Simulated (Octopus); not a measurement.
# A workflow on AlCl2 (SMILES [Cl][Al][Cl]), part 2 of 4

Octopus 16.4. Earlier steps stand in the parts before.

**3. Energy and gradient at UPBE (scalar, in the pseudopotentials, pseudodojo_pbesol potentials, box margin 4 angstrom, extra states 0, grid spacing 0.22998 angstrom, mix field default) (run 2)**

Run with:

```console
$ OMP_NUM_THREADS=1 octopus > gs.log
```

The program printed:

```text
Version                : 16.4
************************** Calculation Mode **************************
Input: [CalculationMode = gs]
Input: [SpinComponents = polarized]
******************************* Space ********************************
Octopus will run in 3 dimension(s).
Octopus will treat the system as periodic in 0 dimension(s).
Input: [AllElectronType = no]
Input: [PseudopotentialSet = pseudodojo_pbesol]
Reading Coordinates from Coordinates block
****************************** Species *******************************
  Species 'Cl'
    type             : pseudopotential
    file format      : UPF2
    valence charge   : 7.0
    atomic number    :  17
    form on file     : kleinman-bylander
    lmax             : 2
    llocal           : -1
    projectors per l : 2
    total projectors : 6
    application form : kleinman-bylander
    orbitals         :  4
    bound orbitals   :  4
  Species 'Al'
    type             : pseudopotential
    file format      : UPF2
    valence charge   : 3.0
    atomic number    :  13
    form on file     : kleinman-bylander
    lmax             : 2
    llocal           : -1
    projectors per l : 2
    total projectors : 6
    application form : kleinman-bylander
    orbitals         :  4
    bound orbitals   :  4
These symmetry elements match no point group I know of. Sorry.
***************************** Symmetries *****************************
Symmetries have been disabled by SymmetriesCompute = false.
Input: [CurvMethod = curv_affine]
Input: [DerivativesStencil = stencil_star]
Input: [SmearingFunction = semiconducting]
Input: [SymmetrizeDensity = no]
******************************* States *******************************
Total electronic charge  =       17.000
Number of states         =        9
States block-size        =        4
************************** Parallelization ***************************
Info: Octopus will run in *serial*
******************************** Grid ********************************
Simulation Box:
  Type = minimum
  Radius  [A] =   4.000
Main mesh:
  Spacing [A] = ( 0.230, 0.230, 0.230)    volume/point [A^3] =      0.01216
  # inner mesh =      38772
  # total mesh =      61545
  Grid Cutoff [eV] =   710.953071    Grid Cutoff [Ry] =    52.254092
Input: [StatesPack = yes]
** Warning:
**   The XCFunctional that you selected does not match the one used
**   to generate the pseudopotentials.
Input: [StatesOrthogonalization = cholesky_serial]
**************************** Theory Level ****************************
Input: [TheoryLevel = kohn_sham]
Exchange-correlation:
  Exchange
    Perdew, Burke & Ernzerhof (GGA)
  Correlation
    Perdew, Burke & Ernzerhof (GGA)
****************************** Hartree *******************************
Input: [DressedOrbitals = no]
The chosen Poisson solver is 'interpolating scaling functions'
Input: [FilterPotentials = filter_TS]
Info: Pseudopotential for Cl
  Radii for localized parts:
    local part     =  1.2 A
    non-local part =  1.3 A
    orbitals       =  4.2 A
Info: Pseudopotential for Al
  Radii for localized parts:
    local part     =  1.3 A
    non-local part =  1.4 A
    orbitals       =  6.8 A
Input: [RelativisticCorrection = non_relativistic]
Input: [DFTULevel = dft_u_none]
Input: [MagneticConstrain = 0]
****************** Approximate memory requirements *******************
Mesh
  global  :       0.5 MiB
  local   :       1.9 MiB
  total   :       2.3 MiB
States
  real    :       8.5 MiB (par_kpoints + par_states + par_domains)
  complex :      16.9 MiB (par_kpoints + par_states + par_domains)
Info: Generating external potential
      done.
Input: [InteractionTiming = timing_exact]
Info: Octopus initialization completed.
Info: Starting calculation mode.
Info: Allocating ground state wave-functions
      Block       1 contains       4 states:       1 -       4
      Block       2 contains       4 states:       5 -       8
      Block       3 contains       1 states:       9 -       9
Info: Ground-state allocation done.
**************************** Eigensolver *****************************
Input: [Eigensolver = cg]
Input: [Preconditioner = pre_filter]
Input: [PreconditionerFilterFactor = 0.5000]
Input: [SubspaceDiagonalization = standard]
Input: [MixField = potential] (what to mix during SCF cycles)
Input: [MixingScheme = broyden]
Info: Mixing uses    4 steps and restarts after   20 steps.
Input: [LCAOStart = lcao_states]
Input: [LCAOScaleFactor = 1.000]
Input: [LCAOMaximumOrbitalRadius = 10.58 A]
Info: Double-precision storage for     8 extra orbitals will be allocated.
Input: [GuessMagnetDensity = ferromagnetic]
Info: Unnormalized total charge =     17.036133
Info: Renormalized total charge =     17.000000
Total Magnetic Moment:
 mz =   3.014451
Local Magnetic Moments (sphere radius [A] =   1.051):
 Ion                    mz
   1        Cl       0.672611
   2        Al       0.244956
   3        Cl       0.676562
Info: Setting up Hamiltonian.
Info: Performing initial LCAO calculation with     12 orbitals.
Info: Getting Hamiltonian matrix elements.
Eigenvalues [eV]
 #st  Spin   Eigenvalue      Occupation
   1   up   -22.666361       1.000000
   1   dn   -21.672714       1.000000
   2   up   -22.464730       1.000000
   2   dn   -21.461341       1.000000
   3   up   -12.003984       1.000000
   3   dn   -11.137709       1.000000
   4   up   -10.947171       1.000000
   4   dn   -10.015103       1.000000
   5   up   -10.184950       1.000000
   5   dn    -9.266282       1.000000
   6   up   -10.142184       1.000000
   6   dn    -9.225708       1.000000
   7   up    -9.892520       1.000000
   7   dn    -8.959758       1.000000
   8   up    -9.786950       1.000000
   8   dn    -8.849562       1.000000
   9   up    -4.858912       1.000000
   9   dn    -4.149436       0.000000
Info: Ground-state restart information will be written to 'restart/gs'.
Info: SCF using real wavefunctions.
Info: Starting SCF iteration.
*********************** SCF CYCLE ITER #    1 ************************
 etot  = -1.00335199E+03 abs_ev   =  2.70E+00 rel_ev   =  1.25E-02
 ediff =        3.69E+01 abs_dens =  3.37E+00 rel_dens =  1.98E-01
Converged eigenvectors: 0
#  State  Spin  Eigenvalue [eV]  Occupation    Error
      1    up      -22.752134    1.000000   ( 1.3E-02)
      2    up      -22.539442    1.000000   ( 1.8E-02)
      1    dn      -21.755361    1.000000   ( 1.3E-02)
      2    dn      -21.535347    1.000000   ( 1.8E-02)
      3    up      -12.303478    1.000000   ( 3.4E-02)
      3    dn      -11.421043    1.000000   ( 3.4E-02)
      4    up      -11.223572    1.000000   ( 2.9E-02)
      5    up      -10.337929    1.000000   ( 2.0E-02)
      4    dn      -10.288831    1.000000   ( 3.0E-02)
      6    up      -10.273137    1.000000   ( 1.9E-02)
      7    up       -9.994776    1.000000   ( 2.0E-02)
      8    up       -9.867838    1.000000   ( 1.8E-02)
      5    dn       -9.415234    1.000000   ( 2.1E-02)
      6    dn       -9.350746    1.000000   ( 2.0E-02)
      7    dn       -9.059136    1.000000   ( 1.9E-02)
      8    dn       -8.926159    1.000000   ( 1.8E-02)
      9    up       -5.193963    1.000000   ( 4.7E-02)
      9    dn       -4.496100    0.000000   ( 5.0E-02)
                                                                  ^
Total Magnetic Moment:
 mz =   1.000000
Local Magnetic Moments (sphere radius [A] =   1.051):
 Ion                    mz
   1        Cl       0.104449
   2        Al       0.215193
   3        Cl       0.104258
*********************** SCF CYCLE ITER #    2 ************************
 etot  = -9.77394151E+02 abs_ev   =  1.28E+01 rel_ev   =  6.28E-02
 ediff =        9.54E-01 abs_dens =  7.12E-01 rel_dens =  4.19E-02
Converged eigenvectors: 0
#  State  Spin  Eigenvalue [eV]  Occupation    Error
      1    dn      -21.384023    1.000000   ( 5.9E-03)
      2    dn      -21.138453    1.000000   ( 4.1E-03)
      1    up      -21.110308    1.000000   ( 7.3E-03)
      2    up      -20.854971    1.000000   ( 4.8E-03)
      3    up      -11.313043    1.000000   ( 1.7E-02)
      3    dn      -11.289374    1.000000   ( 9.7E-03)
      4    dn      -10.055636    1.000000   ( 8.8E-03)
      4    up       -9.878829    1.000000   ( 1.2E-02)
      5    dn       -9.169866    1.000000   ( 8.8E-03)
      6    dn       -9.148145    1.000000   ( 9.2E-03)
      5    up       -8.937068    1.000000   ( 1.1E-02)
      6    up       -8.856454    1.000000   ( 1.3E-02)
      7    dn       -8.813918    1.000000   ( 6.2E-03)
      8    dn       -8.643239    1.000000   ( 6.4E-03)
      7    up       -8.462152    1.000000   ( 8.1E-03)
      8    up       -8.302893    1.000000   ( 8.3E-03)
      9    up       -6.107836    1.000000   ( 2.3E-02)
      9    dn       -4.012813    0.000000   ( 2.0E-02)
                                                             ^
Total Magnetic Moment:
 mz =   1.000000
Local Magnetic Moments (sphere radius [A] =   1.051):
 Ion                    mz
   1        Cl       0.055786
   2        Al       0.241616
   3        Cl       0.055389
[eigenvalue tables of the cycles between left out]
*********************** SCF CYCLE ITER #    3 ************************
 etot  = -9.66937632E+02 abs_ev   =  4.68E+00 rel_ev   =  2.35E-02
 ediff =        3.84E-01 abs_dens =  2.27E-01 rel_dens =  1.34E-02
*********************** SCF CYCLE ITER #    4 ************************
 etot  = -9.56064214E+02 abs_ev   =  5.53E+00 rel_ev   =  2.86E-02
 ediff =        4.00E-01 abs_dens =  2.20E-01 rel_dens =  1.30E-02
*********************** SCF CYCLE ITER #    5 ************************
 etot  = -9.56519572E+02 abs_ev   =  3.22E-02 rel_ev   =  1.67E-04
 ediff =        1.67E-02 abs_dens =  4.57E-02 rel_dens =  2.69E-03
*********************** SCF CYCLE ITER #    6 ************************
 etot  = -9.58076035E+02 abs_ev   =  6.69E-01 rel_ev   =  3.45E-03
 ediff =        5.72E-02 abs_dens =  3.51E-02 rel_dens =  2.07E-03
*********************** SCF CYCLE ITER #    7 ************************
 etot  = -9.58856726E+02 abs_ev   =  2.86E-01 rel_ev   =  1.47E-03
 ediff =        2.87E-02 abs_dens =  1.94E-02 rel_dens =  1.14E-03
*********************** SCF CYCLE ITER #    8 ************************
 etot  = -9.58799380E+02 abs_ev   =  6.41E-02 rel_ev   =  3.30E-04
 ediff =        2.11E-03 abs_dens =  2.07E-03 rel_dens =  1.22E-04
*********************** SCF CYCLE ITER #    9 ************************
 etot  = -9.58682672E+02 abs_ev   =  7.39E-02 rel_ev   =  3.81E-04
 ediff =        4.29E-03 abs_dens =  2.03E-03 rel_dens =  1.19E-04
*********************** SCF CYCLE ITER #   10 ************************
 etot  = -9.58629539E+02 abs_ev   =  3.48E-02 rel_ev   =  1.80E-04
 ediff =        1.95E-03 abs_dens =  1.48E-03 rel_dens =  8.73E-05
*********************** SCF CYCLE ITER #   11 ************************
 etot  = -9.58651936E+02 abs_ev   =  1.25E-02 rel_ev   =  6.44E-05
 ediff =        8.23E-04 abs_dens =  4.27E-04 rel_dens =  2.51E-05
*********************** SCF CYCLE ITER #   12 ************************
 etot  = -9.58681411E+02 abs_ev   =  1.50E-02 rel_ev   =  7.74E-05
 ediff =        1.08E-03 abs_dens =  5.95E-04 rel_dens =  3.50E-05
*********************** SCF CYCLE ITER #   13 ************************
 etot  = -9.58676134E+02 abs_ev   =  3.14E-03 rel_ev   =  1.62E-05
 ediff =        1.94E-04 abs_dens =  1.31E-04 rel_dens =  7.71E-06
*********************** SCF CYCLE ITER #   14 ************************
 etot  = -9.58673333E+02 abs_ev   =  5.43E-04 rel_ev   =  2.80E-06
 ediff =        1.03E-04 abs_dens =  1.27E-04 rel_dens =  7.47E-06
*********************** SCF CYCLE ITER #   15 ************************
 etot  = -9.58676445E+02 abs_ev   =  1.84E-03 rel_ev   =  9.50E-06
 ediff =        1.14E-04 abs_dens =  5.57E-05 rel_dens =  3.28E-06
*********************** SCF CYCLE ITER #   16 ************************
 etot  = -9.58676995E+02 abs_ev   =  2.56E-04 rel_ev   =  1.32E-06
 ediff =        2.02E-05 abs_dens =  1.62E-05 rel_dens =  9.51E-07
Converged eigenvectors: 0
#  State  Spin  Eigenvalue [eV]  Occupation    Error
      1    up      -20.644017    1.000000   ( 5.3E-07)
      1    dn      -20.532360    1.000000   ( 2.2E-07)
      2    up      -20.393821    1.000000   ( 6.6E-07)
      2    dn      -20.285128    1.000000   ( 2.1E-07)
      3    up      -11.016833    1.000000   ( 3.8E-07)
      3    dn      -10.727592    1.000000   ( 1.0E-06)
      4    up       -9.539407    1.000000   ( 4.7E-07)
      4    dn       -9.363878    1.000000   ( 3.9E-07)
      5    up       -8.544507    1.000000   ( 9.0E-07)
      6    up       -8.520304    1.000000   ( 8.5E-07)
      5    dn       -8.454505    1.000000   ( 1.4E-06)
      6    dn       -8.413468    1.000000   ( 1.5E-06)
      7    up       -8.120308    1.000000   ( 6.0E-07)
      7    dn       -8.089601    1.000000   ( 7.6E-07)
      8    up       -7.918697    1.000000   ( 1.1E-06)
      8    dn       -7.863677    1.000000   ( 1.2E-06)
      9    up       -5.673570    1.000000   ( 6.7E-07)
      9    dn       -3.936116    0.000000   ( 3.8E-07)
                                                              ^
Total Magnetic Moment:
 mz =   1.000000
Local Magnetic Moments (sphere radius [A] =   1.051):
 Ion                    mz
   1        Cl       0.074448
   2        Al       0.225262
   3        Cl       0.074067
*********************** SCF CYCLE ITER #   17 ************************
 etot  = -9.58676805E+02 abs_ev   =  1.24E-04 rel_ev   =  6.40E-07
 ediff =        7.01E-06 abs_dens =  3.87E-06 rel_dens =  2.28E-07
Converged eigenvectors: 0
#  State  Spin  Eigenvalue [eV]  Occupation    Error
      1    up      -20.644010    1.000000   ( 3.7E-07)
      1    dn      -20.532352    1.000000   ( 1.3E-07)
      2    up      -20.393814    1.000000   ( 4.4E-07)
      2    dn      -20.285120    1.000000   ( 1.1E-07)
      3    up      -11.016825    1.000000   ( 2.0E-07)
      3    dn      -10.727584    1.000000   ( 6.1E-07)
      4    up       -9.539399    1.000000   ( 3.3E-07)
      4    dn       -9.363870    1.000000   ( 2.6E-07)
      5    up       -8.544501    1.000000   ( 3.6E-07)
      6    up       -8.520298    1.000000   ( 4.0E-07)
      5    dn       -8.454499    1.000000   ( 2.4E-07)
      6    dn       -8.413461    1.000000   ( 1.3E-07)
      7    up       -8.120302    1.000000   ( 3.2E-07)
      7    dn       -8.089595    1.000000   ( 2.6E-07)
      8    up       -7.918692    1.000000   ( 1.8E-07)
      8    dn       -7.863669    1.000000   ( 1.7E-07)
      9    up       -5.673561    1.000000   ( 4.9E-07)
      9    dn       -3.936111    0.000000   ( 1.4E-07)
                                                              ^
Total Magnetic Moment:
 mz =   1.000000
Local Magnetic Moments (sphere radius [A] =   1.051):
 Ion                    mz
   1        Cl       0.074448
   2        Al       0.225262
   3        Cl       0.074067
Info: SCF converged in   17 iterations
** Warning:
**   Some of the states are not fully converged!
Info: Number of matrix-vector products:       2263
Octopus emitted 2 warnings.
```

Run time: 8.4 s. Hardware: 1 thread of Arm Neoverse V1, shared host; peak memory 0.069 GiB.

Runs 3 to 5 aren't shown in full; the table further down has their settings and results.

(Part 2 of 4 ends here.)
